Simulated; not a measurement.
A geometry optimisation was started from the structure below. SiCl4 (intended: SMILES Cl[Si](Cl)(Cl)Cl), bond Si2-Cl4 stretched by 0.5 A.

```xyz
5

Cl    -1.1759    -1.2068    -1.1644
Si    -0.0048     0.0359    -0.0958
Cl    -0.8316     1.8698    -0.0650
Cl     0.1885    -0.8306     2.2553
Cl     1.8238     0.1318    -0.9300
```
Charge 0, spin multiplicity 1.

The numbers are results of B3LYP (VWN5)/def2-TZVP, restricted as run, not measurements.

After 5 energy evaluations the energy has fallen by 25.2 kcal/mol and the intended bonds are there. The end point (Td): minimum.

Final geometry:
Bonds (Å): Cl1–Si2 2.036, Si2–Cl3 2.036, Si2–Cl4 2.036, Si2–Cl5 2.036; angles (°): Cl1–Si2–Cl3 109.5, Cl1–Si2–Cl4 109.5, Cl1–Si2–Cl5 109.5, Cl3–Si2–Cl4 109.5, Cl3–Si2–Cl5 109.5, Cl4–Si2–Cl5 109.5.

Bonds are judged by distance (1.2 times the sum of covalent radii, 1.32 for bridging hydrogen, 1.5 where pieces are held stiffly; atoms across a flat four-ring of two O, N, S or halogen bridges, and doubly bridged s-block atoms, are not joined).
